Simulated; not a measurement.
LA phonon frequency at L of cubic BN at several levels of theory

No measured value is used here.

| level (code) | value (cm⁻¹) | cell (Å³/atom) |
|---|---|---|
| LDA | 988 | 5.74 |
| BLYP | [?] | 6.06 |
| PBE | [?] | 5.95 |
| revPBE | 944 | 6.03 |
| RPBE | 941 | 6.05 |
| PBE-D3(BJ) | 975 | 5.86 |
| r²SCAN | 978 | 5.88 |
| r²SCAN+rVV10 | 983 | 5.86 |
| HSE06 | [?] | 5.81 |

Task: Complete the blanks.

Result: 
- BLYP, value (cm⁻¹): 930
- PBE, value (cm⁻¹): 954
- HSE06, value (cm⁻¹): 999

PBE-D3(BJ): the dispersion coefficients are held fixed in the derivatives. Each level is taken at its own relaxed cell. Cutoffs and k meshes differ between the levels. The program's density-functional and Hartree–Fock values are scalar-relativistic unless marked +SOC, with PAW data made under PBE.
